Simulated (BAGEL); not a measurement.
# C4H8 (cyclobutane) at 6 levels

Aim: a comparison of 6 runs (HF/def2-SVP, B3LYP/6-31G*, PBE0/def2-SVP, B3LYP/6-311G**, RI-MP2/def2-TZVP) of C4H8 (cyclobutane). 

Program for the calculation: BAGEL 1.2.2.

6 further runs of the same task are left out: 1 that didn't finish, 5 set aside as unsound or not needed.

### 1 The structure to begin with

C4H8: 12 atoms, total charge 0, spin state singlet. SMILES: `C1CCC1`. The coordinates come from a PBE0-D4/def2-TZVP relaxation.

Bond lengths: C1–C2 1.541 Å, C2–C3 1.541 Å, C1–C4 1.541 Å, C3–C4 1.541 Å, C1–H5 1.093 Å, C1–H6 1.091 Å, C2–H7 1.093 Å, C2–H8 1.091 Å, C3–H9 1.093 Å, C3–H10 1.091 Å, C4–H11 1.093 Å, C4–H12 1.091 Å. Some angles: C1–C2–C3 88.3°, C2–C1–C4 88.3°, C2–C3–C4 88.3°, C1–C4–C3 88.3°, C1–C2–H7 111.3°, C1–C2–H8 118.1°, C3–C2–H7 111.3°, C3–C2–H8 118.1°, C2–C1–H5 111.3°, C2–C1–H6 118.1°.

### 2 The energy at HF/def2-SVP (run 1)

The input, calc.json:

```json
{ "bagel" : [

{
  "title" : "molecule",
  "basis" : "svp",
  "df_basis" : "qzvpp-jkfit",
  "geometry" : [
    { "atom" : "C", "xyz" : [ -1.73023324,  0.55898099, -0.89988758 ] },
    { "atom" : "C", "xyz" : [ -0.67482120,  0.65384524,  1.81262530 ] },
    { "atom" : "C", "xyz" : [  1.91542640, -0.13322569,  0.73963881 ] },
    { "atom" : "C", "xyz" : [  0.53819400, -1.11437150, -1.63121159 ] },
    { "atom" : "H", "xyz" : [ -1.62157399,  2.40864492, -1.81111352 ] },
    { "atom" : "H", "xyz" : [ -3.62732930, -0.19936611, -1.17881116 ] },
    { "atom" : "H", "xyz" : [ -1.48570268, -0.84017224,  2.98482241 ] },
    { "atom" : "H", "xyz" : [ -0.79954312,  2.43604595,  2.84252604 ] },
    { "atom" : "H", "xyz" : [  3.07779694,  1.51612727,  0.30235618 ] },
    { "atom" : "H", "xyz" : [  3.05247461, -1.46775028,  1.82547544 ] },
    { "atom" : "H", "xyz" : [  0.07804569, -3.11937091, -1.45452220 ] },
    { "atom" : "H", "xyz" : [  1.42315274, -0.80370052, -3.46764744 ] }
  ]
},
{ "title" : "hf", "df" : "false" },
{ "title" : "print", "file" : "orbitals.molden", "orbitals" : "true" }

]}
```

Run with:

```sh
$ BAGEL_NUM_THREADS=1 BAGEL calc.json > calc.out
```

Log:

```text
* using 1 threads per process

  ===============================================================
  ===============================================================

  *** Geometry ***

  { "atom" : "C", "xyz" : [     -1.730233,      0.558981,     -0.899888 ] },
  { "atom" : "C", "xyz" : [     -0.674821,      0.653845,      1.812625 ] },
  { "atom" : "C", "xyz" : [      1.915426,     -0.133226,      0.739639 ] },
  { "atom" : "C", "xyz" : [      0.538194,     -1.114372,     -1.631212 ] },
  { "atom" : "H", "xyz" : [     -1.621574,      2.408645,     -1.811114 ] },
  { "atom" : "H", "xyz" : [     -3.627329,     -0.199366,     -1.178811 ] },
  { "atom" : "H", "xyz" : [     -1.485703,     -0.840172,      2.984822 ] },
  { "atom" : "H", "xyz" : [     -0.799543,      2.436046,      2.842526 ] },
  { "atom" : "H", "xyz" : [      3.077797,      1.516127,      0.302356 ] },
  { "atom" : "H", "xyz" : [      3.052475,     -1.467750,      1.825475 ] },
  { "atom" : "H", "xyz" : [      0.078046,     -3.119371,     -1.454522 ] },
  { "atom" : "H", "xyz" : [      1.423153,     -0.803701,     -3.467647 ] },

  Number of auxiliary basis functions:      444

  Since a DF basis is specified, we compute 2- and 3-index integrals:
    o Being stored without compression. Storage requirement is 0.033 GB

  Number of basis functions:       96
  Number of electrons      :       32

    * METHOD: MOLECULE                             0.19

  *** RHF ***

  === Nuclear Repulsion ===
   127.6123082435

      * DIIS with orbital gradients will be used.

  === RHF iteration (svp) ===
      0       -132.86502445          0.07016709           0.58
      1       -150.85010132          0.09081295           0.58
      2       -155.10872153          0.03997804           0.56
      3       -155.88485458          0.01437134           0.56
      4       -155.98256732          0.00217715           0.56
      5       -155.98511580          0.00039677           0.55
      6       -155.98522027          0.00010386           0.54
      7       -155.98522670          0.00001093           0.53
      8       -155.98522688          0.00000232           0.52
      9       -155.98522688          0.00000063           0.51
     10       -155.98522688          0.00000018           0.49
     11       -155.98522688          0.00000004           0.48
     12       -155.98522688          0.00000002           0.45
     13       -155.98522688          0.00000000           0.44
    * SCF iteration converged.

    * Permanent dipole moment:
           (    0.000004,    -0.000013,     0.000032) a.u.

    * METHOD: HF                                   7.51

    * METHOD: PRINT                                0.02

  ===============================================================
```

Run time: 8.1 s. Hardware: 1 thread of Arm Neoverse V2, shared host.

### 3 A single-point energy at B3LYP/6-31G(d) (density fitting with qzvpp-jkfit, spherical functions) (run 2)

calc.json, as its differences from that of step 2:

```diff
@@ -4,4 +4,5 @@
   "title" : "molecule",
-  "basis" : "svp",
+  "basis" : "6-31gs.json",
   "df_basis" : "qzvpp-jkfit",
+  "angstrom" : false,
   "geometry" : [
@@ -21,4 +22,4 @@
 },
-{ "title" : "hf", "df" : "false" },
-{ "title" : "print", "file" : "orbitals.molden", "orbitals" : "true" }
+{ "title" : "ks", "xc_func" : "b3lyp" },
+{ "title" : "print", "file" : "orbitals.molden", "orbitals" : true }
```

The basis set 6-31G* is read from a file made from the Basis Set Exchange's data (not shown).

Run with:

```sh
$ BAGEL_NUM_THREADS=1 BAGEL calc.json > calc.out
```

Log:

```text
* using 1 threads per process

  ===============================================================
  ===============================================================

  *** Geometry ***

  { "atom" : "C", "xyz" : [     -1.730233,      0.558981,     -0.899888 ] },
  { "atom" : "C", "xyz" : [     -0.674821,      0.653845,      1.812625 ] },
  { "atom" : "C", "xyz" : [      1.915426,     -0.133226,      0.739639 ] },
  { "atom" : "C", "xyz" : [      0.538194,     -1.114372,     -1.631212 ] },
  { "atom" : "H", "xyz" : [     -1.621574,      2.408645,     -1.811114 ] },
  { "atom" : "H", "xyz" : [     -3.627329,     -0.199366,     -1.178811 ] },
  { "atom" : "H", "xyz" : [     -1.485703,     -0.840172,      2.984822 ] },
  { "atom" : "H", "xyz" : [     -0.799543,      2.436046,      2.842526 ] },
  { "atom" : "H", "xyz" : [      3.077797,      1.516127,      0.302356 ] },
  { "atom" : "H", "xyz" : [      3.052475,     -1.467750,      1.825475 ] },
  { "atom" : "H", "xyz" : [      0.078046,     -3.119371,     -1.454522 ] },
  { "atom" : "H", "xyz" : [      1.423153,     -0.803701,     -3.467647 ] },

  Number of auxiliary basis functions:      444

  Since a DF basis is specified, we compute 2- and 3-index integrals:
    o Being stored without compression. Storage requirement is 0.018 GB

  Number of basis functions:       72
  Number of electrons      :       32

    * METHOD: MOLECULE                             0.17

  *** Kohn-Sham DFT ***

    * Removing 24905 points whose weight is below 1.00e-10
    * Grid points: 153967

  === Nuclear Repulsion ===
   127.6123082435

       - DIIS with orbital gradients will be used.

  === KS iteration (b3lyp / 6-31gs.json) ===
      0       -125.47863305          0.19805890           0.32
      1       -134.62897094          0.11671868           0.31
      2       -134.78513716          0.20433380           0.31
      3       -152.72356509          0.10408372           0.31
      4       -154.99590517          0.08258068           0.30
      5       -156.13000716          0.05405820           0.31
      6       -157.19717333          0.00637807           0.31
      7       -157.20990577          0.00081930           0.31
      8       -157.21011504          0.00025055           0.31
      9       -157.21013728          0.00001994           0.31
     10       -157.21013739          0.00000488           0.31
     11       -157.21013740          0.00000055           0.30
     12       -157.21013740          0.00000026           0.31
     13       -157.21013740          0.00000001           0.31
     14       -157.21013740          0.00000000           0.30
    * SCF iteration converged.

    * Permanent dipole moment:
           (   -0.000012,    -0.000020,     0.000041) a.u.

    * METHOD: KS                                   5.46

    * METHOD: PRINT                                0.01

  ===============================================================
```

It took 6 s on 1 thread of Arm Neoverse V2, shared host; peak memory 0.49 GiB.

Runs 3 to 4 aren't shown in full; the table further down has their settings and results.

### 4 Energy and forces at B3LYP/6-311G(d,p) (density fitting with qzvpp-jkfit) (run 5)

The input, input.json:

```json
{ "bagel" : [

{
  "title" : "molecule",
  "basis" : "6-311gss.json",
  "df_basis" : "qzvpp-jkfit",
  "angstrom" : true,
  "geometry" : [
    { "atom" : "C", "xyz" : [      -0.915600,       0.295800,      -0.476200 ] },
    { "atom" : "C", "xyz" : [      -0.357100,       0.346000,       0.959200 ] },
    { "atom" : "C", "xyz" : [       1.013600,      -0.070500,       0.391400 ] },
    { "atom" : "C", "xyz" : [       0.284800,      -0.589700,      -0.863200 ] },
    { "atom" : "H", "xyz" : [      -0.858100,       1.274600,      -0.958400 ] },
    { "atom" : "H", "xyz" : [      -1.919500,      -0.105500,      -0.623800 ] },
    { "atom" : "H", "xyz" : [      -0.786200,      -0.444600,       1.579500 ] },
    { "atom" : "H", "xyz" : [      -0.423100,       1.289100,       1.504200 ] },
    { "atom" : "H", "xyz" : [       1.628700,       0.802300,       0.160000 ] },
    { "atom" : "H", "xyz" : [       1.615300,      -0.776700,       0.966000 ] },
    { "atom" : "H", "xyz" : [       0.041300,      -1.650700,      -0.769700 ] },
    { "atom" : "H", "xyz" : [       0.753100,      -0.425300,      -1.835000 ] }
  ]
},

{
  "title" : "force",
  "method" : [
    { "title" : "ks", "xc_func" : "b3lyp" }
  ]
}

]}
```

The basis set 6-311G** is read from a file made from the Basis Set Exchange's data (not shown).

Run with:

```sh
$ BAGEL_NUM_THREADS=1 BAGEL input.json > input.out
```

Log:

```text
* using 1 threads per process

  ===============================================================
  ===============================================================

  *** Geometry ***

  { "atom" : "C", "xyz" : [     -1.730233,      0.558981,     -0.899888 ] },
  { "atom" : "C", "xyz" : [     -0.674821,      0.653845,      1.812625 ] },
  { "atom" : "C", "xyz" : [      1.915426,     -0.133226,      0.739639 ] },
[... 8 lines of this table left out ...]
  { "atom" : "H", "xyz" : [      1.423153,     -0.803701,     -3.467647 ] },

  Number of auxiliary basis functions:      444

  Since a DF basis is specified, we compute 2- and 3-index integrals:
    o Being stored without compression. Storage requirement is 0.051 GB

[... 9 lines left out ...]
    * Removing 24905 points whose weight is below 1.00e-10
[... 13 lines left out ...]
    * SCF iteration converged.
[... 1 line left out ...]
    * Permanent dipole moment:
[... 54 lines left out ...]
    * METHOD: FORCE                               15.24

  ===============================================================
```

It took 16 s on 1 thread of Arm Neoverse V2, shared host; peak memory 1.8 GiB.

### 5 A single-point energy at RI-MP2/def2-TZVP (density fitting with tzvpp-jkfit, Cartesian functions) (run 6)

input.json, as its differences from that of step 4:

```diff
@@ -4,5 +4,6 @@
   "title" : "molecule",
-  "basis" : "6-311gss.json",
-  "df_basis" : "qzvpp-jkfit",
-  "angstrom" : true,
+  "basis" : "def2-tzvp.json",
+  "df_basis" : "tzvpp-jkfit",
+  "angstrom" : "true",
+  "cartesian" : "true",
   "geometry" : [
@@ -24,6 +25,8 @@
 {
-  "title" : "force",
-  "method" : [
-    { "title" : "ks", "xc_func" : "b3lyp" }
-  ]
+  "title" : "hf"
+},
+
+{
+  "title" : "mp2",
+  "ncore" : 4
 }
```

The basis set def2-TZVP is read from a file made from the Basis Set Exchange's data (not shown).

Run with:

```sh
$ BAGEL_NUM_THREADS=1 BAGEL input.json > input.out
```

Log:

```text
* using 1 threads per process

  ===============================================================
  ===============================================================

  Cartesian basis functions are used
  *** Geometry ***

  { "atom" : "C", "xyz" : [     -1.730233,      0.558981,     -0.899888 ] },
  { "atom" : "C", "xyz" : [     -0.674821,      0.653845,      1.812625 ] },
  { "atom" : "C", "xyz" : [      1.915426,     -0.133226,      0.739639 ] },
[... 8 lines of this table left out ...]
  { "atom" : "H", "xyz" : [      1.423153,     -0.803701,     -3.467647 ] },

  Number of auxiliary basis functions:      516

  Since a DF basis is specified, we compute 2- and 3-index integrals:
    o Being stored without compression. Storage requirement is 0.152 GB

  Number of basis functions:      192
  Number of electrons      :       32

    * METHOD: MOLECULE                             0.39

  *** RHF ***

  === Nuclear Repulsion ===
   127.6123082563

      * DIIS with orbital gradients will be used.

  === RHF iteration (def2-tzvp.json) ===
      0       -114.15256009          0.12844172           0.14
      1       -122.84611569          0.10358416           0.14
      2       -155.22532128          0.03287752           0.14
[... 10 lines of this table left out ...]
     13       -156.15228327          0.00000000           0.14
    * SCF iteration converged.

    * Permanent dipole moment:
           (    0.000009,    -0.000015,     0.000041) a.u.

    * METHOD: HF                                   2.05

  *** RHF ***

  === Nuclear Repulsion ===
   127.6123082563

      * DIIS with orbital gradients will be used.

  === RHF iteration (def2-tzvp.json) ===
      0       -156.15228327          0.00000000           0.14
    * SCF iteration converged.

    * Permanent dipole moment:
           (    0.000009,    -0.000015,     0.000041) a.u.

  === DF-MP2 calculation ===

    * freezing 4 orbitals
    * 3-index integral transformation done
    * assembly done

      MP2 correlation energy:   -0.6751521988      0.18

      MP2 total energy:       -156.8274354685

    * METHOD: MP2                                  0.51

  ===============================================================
```

Run time: 3.3 s. Hardware: 1 thread of Arm Neoverse V2, shared host.

### 6 All runs side by side

```csv
run,level,integral approximation,Cartesian functions,energy (Eh),dipole moment (D),wall time
1,HF/def2-SVP,none,no,-155.985227,0.00,8.1 s
2,"B3LYP/6-31G* (density fitting with qzvpp-jkfit, spherical functions)",qzvpp-jkfit,no,-157.210137,0.00,6 s
3,"B3LYP/6-31G* (density fitting with qzvpp-jkfit, Cartesian functions)",qzvpp-jkfit,yes,-157.212799,0.00,11 s
4,PBE0/def2-SVP (density fitting with qzvpp-jkfit),qzvpp-jkfit,no,-156.905621,0.00,12 s
5,B3LYP/6-311G** (density fitting with qzvpp-jkfit),qzvpp-jkfit,no,-157.256300,0.00,16 s
6,"RI-MP2/def2-TZVP (density fitting with tzvpp-jkfit, Cartesian functions)",tzvpp-jkfit,yes,-156.827435,–,3.3 s
```

### 7 Summary of results

| quantity | value |
| --- | --- |
| run 6: total energy | -156.82744 Eh |
| run 6: correlation energy (4 core orbitals frozen) | -675.2 mEh |

Totals of different functionals can't be ranked against each other. All runs together took 56 s, the longest 16 s.
